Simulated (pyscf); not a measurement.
HO–SiH₃ + HO–In(Cl)–Cl -> HO–SiH₂–O–In(Cl)–Cl + H₂, a multi-bond step (singlet surface; H–O, In–O, H–Si broken, In–O, H–H, O–Si formed). Optimised with ωB97X-D3(BJ)/def2-SVP in PySCF. Energies in kcal/mol from the separated reactants.

Small-basis levels: PySCF, no dispersion term, spherical d functions. AM1 to PM7: differences of heats of formation from MOPAC, which are fitted to 298 K values and so differ in kind from electronic energies by zero-point and thermal terms. Cost: rough CPU time at the saddle relative to B3LYP/6-31G*+LANL2DZ, from one job on a shared machine.

| level | barrier | reaction energy | cost |
|---|---|---|---|
| HF/6-31G*+LANL2DZ | 15.7 | -36.5 | 0.1 |
| MP2/6-31G*+LANL2DZ | 0.8 | -44.6 | 0.2 |
| SVWN5/6-31G*+LANL2DZ | -19.0 | -39.6 | 1.0 |
| PBE/6-31G*+LANL2DZ | -3.7 | -35.3 | 1 |
| B3LYP/LANL2DZ | 1.8 | -30.2 | 0.7 |
| B3LYP/6-311+G**+LANL2DZ | 5.3 | -28.8 | 2 |
| B3LYP/def2-SVP | 3.5 | -29.0 | 2 |
| PM3 | 8.3 | -58.5 | – |
| PM6 | -10.6 | -53.7 | – |
| ωB97M-D3(BJ)/def2-TZVP | 4.9 | -31.2 | – |

Against the last row the barrier runs from -23.9 (SVWN5/6-31G*+LANL2DZ) to +10.9 kcal/mol (HF/6-31G*+LANL2DZ). At SVWN5/6-31G*+LANL2DZ, PBE/6-31G*+LANL2DZ, PM6 this geometry lies under the separated reactants. That alone doesn't mean that the step has no barrier, since it starts from a bound adduct. The entries are single points on another level's saddle. ωB97M-D3(BJ)/def2-TZVP has limits of its own. On the reactant side the descent ends in an adduct with a In–O, O–Si contact, 23.1 kcal/mol under the separated species and 24.1 kcal/mol under the saddle at ωB97X-D3(BJ)/def2-TZVP. On the product side the descent ends in an adduct of HO–SiH₂–O–In(Cl)–Cl and H₂, 1.1 kcal/mol under the separated products and 38.1 kcal/mol under the saddle at ωB97X-D3(BJ)/def2-TZVP. What is counted as formed (In–O, O–Si) is already present as a longer contact in the reactant adduct; forming that adduct is a step of its own. What is counted as broken (In–O) persists as a longer contact inside HO–SiH₂–O–In(Cl)–Cl, and stays there when H₂ leaves. At the saddle there is also a short H–Si contact that neither side keeps. At ωB97X-D3(BJ)/def2-TZVP the barrier from the zero used here is 1.0 kcal/mol. HO–SiH₂–O–In(Cl)–Cl is closed into a ring by a dative In–O contact, which also brings In and Si close together. One saddle was located; it need not be the lowest between these sides. In the def2 sets elements past Kr carry core potentials, without spin-orbit coupling.
